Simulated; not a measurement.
Results of PBE (plane waves, PAW) for fcc Rh.

A relaxed, unreconstructed slab of the (100) face has 8 atoms, two equal faces of 7.341 Å² each and an energy of -51220.9201 eV. A bulk cell of 2 atoms with the same orientation and in-plane k mesh has -12805.7810 eV. Energies are extrapolated to zero smearing.

Numerical settings: plane-wave cutoff 500 eV, 20×20×1 k mesh (along the axes of the cell as run), Fermi–Dirac smearing 0.1 eV, scalar-relativistic PAW data made under PBE.

Worked out: γ = (E_slab − N E_bulk per atom)/2A = [-51220.9201 − 8 × (-12805.7810/2)]/(2 × 7.341) = 0.1501 eV/Å². With 16.022 J/m² per eV/Å² this is 2.41 J/m², or 1.10 eV per surface cell and face.
